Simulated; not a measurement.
A nudged elastic band was laid between two geometries of CH₇BO (10 atoms, charge 0, multiplicity 1).

Method: RKS PBE-D4/def2-SVP.

```json
{"movable images": "5", "climbing image": "yes", "spring": "5.0 eV/Å²", "optimiser": "quadratic models (default)", "start path": "through a guess of the saddle point", "force threshold": "0.03 eV/Å", "iteration limit": "60", "end points": "relaxed"}
```

Initial state:

```xyz
10
Properties=species:S:1:pos:R:3
B 0.104 -0.126 0.030
H 0.229 0.684 0.944
H 1.128 -0.360 -0.602
H -0.904 0.030 -0.662
O -0.171 -1.536 0.855
C -0.506 -2.677 0.042
H 0.362 -2.845 -0.619
H -0.664 -3.558 0.694
H -1.401 -2.470 -0.579
H -0.894 -1.351 1.487
```

Final state:

```xyz
10
Properties=species:S:1:pos:R:3
B -0.072 -0.346 -1.035
H 0.082 -0.825 3.221
H 0.472 0.731 -0.881
H -0.672 -0.655 -2.056
O 0.011 -1.214 -0.004
C -0.569 -2.513 -0.033
H 0.236 -3.272 0.052
H -1.243 -2.624 0.840
H -1.140 -2.685 -0.971
H 0.179 -0.804 2.457
```

(1) Which bonds break or form, and what moves?

(2) What energy profile does the band end with?

(3) What is the geometry of the highest image?

## Answers

(1) Bonds broken: B1–H2, O5–H10. Bonds formed: H2–H10. CH7BO becomes CH5BO + H2.

(2) It converged. The highest image is number 3 of 0 to 6, 0.79 eV above the first end and 1.37 eV above the last; the last end lies 0.57 eV below the first. The profile has 2 maxima (images 1, 3) with wells between them (image 2): this band takes more than one step, which may be the mechanism or a detour left from its start path. Neighbouring images differ by up to 1.3 eV, so the band resolves the path poorly. A vibrational analysis at the climbing image gives one clearly imaginary mode, 1135i cm⁻¹: a first-order saddle point. The orbitals stay closed-shell, which can raise the energy where a bond breaks towards radicals; this wasn't checked here.

```
image  path coordinate (Å)  energy (eV)  B1–H2 (Å)  O5–H10 (Å)  H2–H10 (Å)
    0                 0.00         0.00       1.23        0.98        2.39
    1                 1.49         0.09       1.23        0.97        2.39
    2                 2.99         0.02       1.23        0.98        2.22
    3                 4.48         0.79       1.37        1.29        1.03
    4                 6.13        -0.49       2.71        2.68        0.77
    5                 7.77        -0.53       3.52        2.60        0.77
    6                 9.41        -0.57       4.29        2.50        0.77
```

(3) 
```xyz
10
Properties=species:S:1:pos:R:3:forces:R:3
B -0.082 -0.222 -0.003 0.00 0.00 0.00
H -0.218 0.036 1.334 0.00 0.00 0.00
H 0.780 0.540 -0.392 0.00 0.00 0.00
H -1.213 -0.167 -0.452 0.00 0.00 0.00
O 0.467 -1.681 0.197 0.00 0.00 0.00
C -0.468 -2.733 -0.023 0.00 0.00 0.00
H 0.025 -3.695 0.221 0.00 0.00 0.00
H -1.381 -2.626 0.605 0.00 0.00 0.00
H -0.785 -2.745 -1.088 0.00 0.00 0.00
H 0.157 -0.916 1.192 0.00 0.00 0.00
```

The run took 3.1 min on 1 thread of Arm Neoverse V1 (shared host), peak memory 0.13 GiB.
